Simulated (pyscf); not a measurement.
# Elimination: F–CH(F)–O–SiH₃ → O=CH–F + F–SiH₃

Gas phase, singlet surface, charge 0. Bonds broken: C2–F3, O4–Si5. Bonds formed: F3–Si5. Structures and frequencies: ωB97X-D3(BJ)/def2-SVP in PySCF.

Transition state (Å):

```xyz
9

F     -1.1279    -1.0080     1.7940
C     -1.5828    -0.0941     0.9521
F     -1.5146    -0.9343    -0.5124
O     -0.8207     0.8370     0.5995
Si    -0.0884     0.1538    -1.1053
H     -2.6743     0.0244     1.0520
H      1.1301    -0.4448    -0.5131
H     -0.3216    -0.5086    -2.4267
H      0.0489     1.5834    -1.4916
```

One imaginary mode, 455i cm⁻¹; descent along it reached the two sides named.

```json
[
 {"bond": "C2–F3", "change": "breaks", "reactant side (Å)": "1.361", "saddle": "1.690", "product side": "2.7"},
 {"bond": "O4–Si5", "change": "breaks", "reactant side (Å)": "1.701", "saddle": "1.977", "product side": "3.1"},
 {"bond": "F3–Si5", "change": "forms", "reactant side (Å)": "3.0", "saddle": "1.889", "product side": "1.640"}
]
```

Electronic energies relative to the reactant's lowest minimum found (kcal/mol):

| level | barrier | reaction energy |
|---|---|---|
| ωB97X-D3(BJ)/def2-TZVP | 32.2 | -0.9 |
| PBE/def2-TZVP | 26.0 | -5.2 |
| r²SCAN/def2-TZVP | 28.8 | -1.6 |
| B3LYP-D3(BJ)/def2-TZVP | 30.9 | -4.5 |
| PBE0-D3(BJ)/def2-TZVP | 31.4 | +0.1 |
| M06-2X/def2-TZVP | 34.8 | +1.2 |
| ωB97M-D3(BJ)/def2-TZVP | 30.7 | -3.0 |
| HF/def2-TZVP | 43.5 | -4.5 |

With ωB97M-D3(BJ)/def2-TZVP energies and thermal terms (ideal gas, 1 atm, RRHO with modes under 100 cm⁻¹ raised to 100, one conformer, no R ln 2 for the chiral saddle's mirror image), in kcal/mol:

```csv
T (K),ΔH‡,ΔG‡,ΔH,ΔG
298,29.3,30.0,-5.3,-16.6
600,29.0,30.7,-5.9,-27.8
900,28.6,31.7,-6.9,-38.5
1200,28.1,32.8,-8.0,-48.9
```

This is the saddle that the search found; another between the same sides may lie lower.
